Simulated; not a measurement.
# Smallest direct gap on the k points sampled of rock-salt CaO at several levels of theory

No measured value is used here.

```tsv
level (code)	value (eV)	cell (Å³/atom)
LDA	3.86	13.92
PBE	4.03	13.92
PBEsol-D3(BJ)	3.89	13.16
r²SCAN	[?]	13.92
B3LYP (VWN-RPA form)	[?]	13.92
Hartree–Fock	14.50	13.92
G0W0@PBE	[?]	13.92
G0W0@PBE0	7.61	13.92
G0W0@PBEsol	6.60	13.97
```

Problem. Some entries are withheld; supply them.

Solution. 
- r²SCAN, value (eV): 4.58
- B3LYP (VWN-RPA form), value (eV): 6.08
- G0W0@PBE, value (eV): 6.55

At these levels the smallest gap is indirect and lower: LDA 3.49, PBE 3.66, PBEsol-D3(BJ) 3.53, r²SCAN 4.20, B3LYP (VWN-RPA form) 5.67, Hartree–Fock 13.97, G0W0@PBE 6.12, G0W0@PBE0 7.14, G0W0@PBEsol 6.20 eV. Computed values are for a static lattice.  G0W0@PBE0: GW on a hybrid start was not checked against another program. Values are at the measured cell; PBEsol-D3(BJ) at the level's own equilibrium cell. Cutoffs and k meshes differ between the levels. The program's density-functional and Hartree–Fock values are scalar-relativistic unless marked +SOC, with PAW data made under PBE.
